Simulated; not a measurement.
Input file:

```yaml
crystal:
  periodic: [false, false, false]
  atoms:
    - {symbol: Se, position_ang: [0.000000, 0.000000, 0.000000]}
    - {symbol: Na, position_ang: [0.000000, 0.000000, 2.781000]}
basis:
  gaussian: {orbitals: aug-cc-pVDZ}
magnetization: {spin_polarized: false, initial_magnetization: 3}
correlation: {method: sc_nevpt2, electrons: outside_noble_gas}
accuracy: high
```

```sh
$ dft run in.yaml --threads 1 --pin off --events-out ev --progress --plain --max-ram 2393MiB
```

**Question.** One thing in this input was set wrong on purpose, beside settings that are merely unusual. What is the gravest fault, and what does the program do?

**Answer.** Method needs an active space. How the run ends: refused.
```
Error: this correlation method needs an active space: name one as the reference
```

Time and hardware: the CCSD(T)/aug-cc-pVDZ run behind this (2 atoms in its input) lasted 0.03 s of wall time on one thread of Arm Neoverse V1. The host was shared with other jobs. The program was a development build.
